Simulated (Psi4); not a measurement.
# C2H7Al (SMILES [CH3][AlH][CH3]): MP2/cc-pVDZ (density fitting, density fitting for correlation, sweep point 1)

Aim: the energy change on altering one bond length of C2H7Al at MP2/cc-pVDZ (density fitting, density fitting for correlation, sweep point 1), from 2 runs. 

Program for the calculation: Psi4 1.11.

### 1 Starting point

C2H7Al: 10 atoms, total charge 0, spin state singlet. As SMILES, `[CH3][AlH][CH3]`. The shape is that of a PBE0-D4/def2-TZVP optimisation.

Bond lengths: C1–Al2 1.954 Å, Al2–C3 1.954 Å, C1–H4 1.095 Å, C1–H5 1.092 Å, C1–H6 1.096 Å, Al2–H7 1.595 Å, C3–H8 1.093 Å, C3–H9 1.095 Å, C3–H10 1.096 Å. Some angles: C1–Al2–C3 121.2°, C1–Al2–H7 120.2°, C3–Al2–H7 118.5°, Al2–C1–H4 111.1°, Al2–C1–H5 113.4°, Al2–C1–H6 110.4°, Al2–C3–H8 113.4°, Al2–C3–H9 111.0°, Al2–C3–H10 110.5°, H4–C1–H5 108.0°.

### 2 A single-point energy at MP2/cc-pVDZ (density fitting, density fitting for correlation, sweep point 1)

Input file c2h7al.dat:

```
memory 1600 mb

molecule {
  0 1
  C     -1.219100     0.923600    -0.783300
  Al     0.496800     0.021800    -0.536400
  C      0.903900    -0.949000     1.109700
  H     -2.054000     0.233200    -0.621200
  H     -1.337000     1.368500    -1.773800
  H     -1.340300     1.723700    -0.043600
  H      1.605700     0.078800    -1.681200
  H      0.069000    -0.980000     1.814000
  H      1.201900    -1.980900     0.894300
  H      1.756300    -0.490900     1.624500
  units angstrom
  symmetry c1
}

set basis cc-pVDZ
set puream true
set scf_type df
set num_frozen_docc 7

energy('mp2')
print_variables()
```

Started as:

```bash
psi4 -i c2h7al.dat -o c2h7al.out -n 1
```

c2h7al.out, cut to the lines that bear on the results:

```text
[...]
  Running in c1 symmetry.
[...]
  Nuclear repulsion =   96.450436935966493
[...]
  Multiplicity = 1
[...]
  Nalpha       = 16
  Nbeta        = 16
[...]
    Number of basis functions: 81
[...]
   @DF-RHF iter   1:  -321.58722071542877   -8.49736e-01   5.96473e-03 ADIIS/DIIS
[...]
   @DF-RHF iter  10:  -321.72755353956995   -3.29692e-12   5.41457e-09 DIIS
[...]
    Orbital Energies [Eh]
    ---------------------
    Doubly Occupied:
       1A    -58.450533     2A    -11.193649     3A    -11.193183
       4A     -4.869160     5A     -3.184317     6A     -3.181246
       7A     -3.181153     8A     -0.920516     9A     -0.909097
      10A     -0.543855    11A     -0.535586    12A     -0.531099
      13A     -0.528504    14A     -0.526916    15A     -0.402171
      16A     -0.394792
[...]
  @DF-RHF Final Energy:  -321.72755353956995
   => Energetics <=
    Nuclear Repulsion Energy =             96.4504369359664935
    One-Electron Energy =                -635.2644250141465818
    Two-Electron Energy =                 217.0864345386100922
    Total Energy =                       -321.7275535395699535
[...]
 Multipole Moments:
 ------------------------------------------------------------------------------------
     Multipole            Electronic (a.u.)      Nuclear  (a.u.)        Total (a.u.)
 ------------------------------------------------------------------------------------
 L = 1.  Multiply by 2.5417464519 to convert [e a0] to [Debye]
 Dipole X            :          1.3028179           -1.4775832           -0.1747654
 Dipole Y            :          0.0794096           -0.0876992           -0.0082896
 Dipole Z            :         -1.5242499            1.7012199            0.1769700
 Magnitude           :                                                    0.2488575
[...]
```

Wall time 2.6 s (1 thread of AMD EPYC 9R45 (Zen 5), shared host); peak memory 0.27 GiB.

### 3 The distorted shape

Input file c2h7al.dat:

```
memory 1600 mb

molecule {
  C     -1.562260     1.103950    -0.832677
  Al     0.496800     0.021800    -0.536400
  C      0.903900    -0.949000     1.109700
  H     -2.397160     0.413550    -0.670577
  H     -1.680160     1.548850    -1.823177
  H     -1.683460     1.904050    -0.092977
  H      1.605700     0.078800    -1.681200
  H      0.069000    -0.980000     1.814000
  H      1.201900    -1.980900     0.894300
  H      1.756300    -0.490900     1.624500
  symmetry c1
}

set basis cc-pVDZ
set puream true
set scf_type df
set num_frozen_docc 7

e = energy("mp2")
print_variables()
```

Started as:

```bash
psi4 -i c2h7al.dat -o c2h7al.out -n 1
```

c2h7al.out, cut to the lines that bear on the results:

```text
[...]
  Running in c1 symmetry.
[...]
  Nuclear repulsion =   90.797247973218390
[...]
  Multiplicity = 1
[...]
  Nalpha       = 16
  Nbeta        = 16
[...]
    Number of basis functions: 81
[...]
   @DF-RHF iter   1:  -321.56559070903069   -1.05283e+00   5.80815e-03 DIIS/ADIIS
[...]
   @DF-RHF iter  11:  -321.70474294607726   -3.46745e-12   3.29926e-09 DIIS
[...]
    Orbital Energies [Eh]
    ---------------------
    Doubly Occupied:
       1A    -58.482662     2A    -11.207799     3A    -11.203154
       4A     -4.894530     5A     -3.210214     6A     -3.207046
       7A     -3.205989     8A     -0.923182     9A     -0.890805
      10A     -0.546116    11A     -0.539988    12A     -0.525538
      13A     -0.521384    14A     -0.517136    15A     -0.410969
      16A     -0.359502
[...]
  @DF-RHF Final Energy:  -321.70474294607726
   => Energetics <=
    Nuclear Repulsion Energy =             90.7972479732183899
    One-Electron Energy =                -623.7119549123749493
    Two-Electron Energy =                 211.2099639930792705
    Total Energy =                       -321.7047429460772605
[...]
 Multipole Moments:
 ------------------------------------------------------------------------------------
     Multipole            Electronic (a.u.)      Nuclear  (a.u.)        Total (a.u.)
 ------------------------------------------------------------------------------------
 L = 1.  Multiply by 2.5417464519 to convert [e a0] to [Debye]
 Dipole X            :          2.0762396           -1.9421353            0.1341043
 Dipole Y            :         -0.3384252            0.1564492           -0.1819760
 Dipole Z            :         -1.3867322            1.6343759            0.2476437
 Magnitude           :                                                    0.3353008
[...]
```

Run time: 2.8 s. Hardware: 1 thread of AMD EPYC 9R45 (Zen 5), shared host; peak memory 0.27 GiB.

### 4 What came out

Level: MP2/cc-pVDZ (density fitting, density fitting for correlation, sweep point 1), 7 core orbitals frozen.

| quantity | value |
| --- | --- |
| first shape: total energy | -322.09245 Eh |
| first shape: HOMO energy (Hartree–Fock orbitals) | -10.74 eV |
| first shape: LUMO energy (Hartree–Fock orbitals) | 1.88 eV |
| first shape: HOMO–LUMO gap (Hartree–Fock orbitals) | 12.63 eV |
| first shape: correlation energy (7 core orbitals frozen) | -364.9 mEh |
| distorted shape: total energy | -322.07045 Eh |
| distorted shape: HOMO energy (Hartree–Fock orbitals) | -9.78 eV |
| distorted shape: LUMO energy (Hartree–Fock orbitals) | 1.57 eV |
| distorted shape: HOMO–LUMO gap (Hartree–Fock orbitals) | 11.35 eV |
| distorted shape: correlation energy (7 core orbitals frozen) | -365.7 mEh |
| energy change with the C1–Al2 bond stretched from 1.954 to 2.345 Å | 0.599 eV |

With the C1–Al2 bond stretched from 1.954 to 2.345 Å the energy rises by 0.60 eV (57.8 kJ/mol). The first shape isn't relaxed at this level, so the change isn't measured from a minimum.
